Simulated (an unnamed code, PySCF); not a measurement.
System: C5H5S, net charge 0, doublet state. It need not be the lowest isomer of its formula. 
Structure (B3LYP-D3(BJ)/def2-TZVP (unnamed code) minimum search):
```
C
C 1 1.3700
H 2 1.0798 1 123.83
C 2 1.4103 3 125.61 1 -180.00
C 4 1.3410 2 117.98 3 180.00
H 5 1.0762 4 131.52 2 180.00
C 1 1.4946 2 128.01 3 0.00
H 7 1.0900 1 109.76 2 0.00
H 7 1.0922 8 107.98 1 121.95
H 7 1.0922 8 107.98 9 116.10
S 1 1.7352 2 110.95 3 -180.00
```
Charge 0, spin multiplicity 2.
Markedly spin-contaminated UHF reference, which strains HF, MP2 and, less, CCSD(T): Cc1c[c]cs1.

Quantity: enthalpy of formation at 298 K (from the atomisation energy, B3LYP-D3(BJ)/def2-TZVP harmonic zero-point and thermal terms from PySCF, and the atoms' enthalpies of formation in the G2/97 table; no spin-orbit terms, and no core term in the frozen-core levels), in kcal/mol. Valence correlation only, unless marked. UHF or UKS for open shells. Spin-orbit coupling is left out. Non-relativistic. The coupled-cluster limit lacks core correlation, which all-electron functionals hold. CBS(X,Y): correlation extrapolated as X^-3; Hartree-Fock from the larger set. [CCSD(T)-MP2]/basis is that difference in the basis named.

```tsv
level	program	enthalpy of formation at 298 K (kcal/mol)
PBE/def2-TZVPD	unnamed code	41.7
r2SCAN-D4/def2-TZVPD	unnamed code + dftd4	68.6
PBE0-D4/def2-TZVP	unnamed code + dftd4	60.4
BHLYP-D3(BJ)/def2-TZVPD	unnamed code + dftd3	120.7
BHLYP-D4/def2-TZVPD	unnamed code + dftd4	122.1
M06-2X/def2-TZVPD	PySCF	82.2
CAM-B3LYP-D4/def2-TZVPD	unnamed code + dftd4	82.4
MP2/STO-3G	unnamed code	104.4
SCS-MP2/STO-3G	unnamed code	104.2
RI-MP2/CBS(cc-pV(T+d)Z,cc-pV(Q+d)Z)+[CCSD(T)-MP2]/cc-pV(T+d)Z	unnamed code	87.7
```
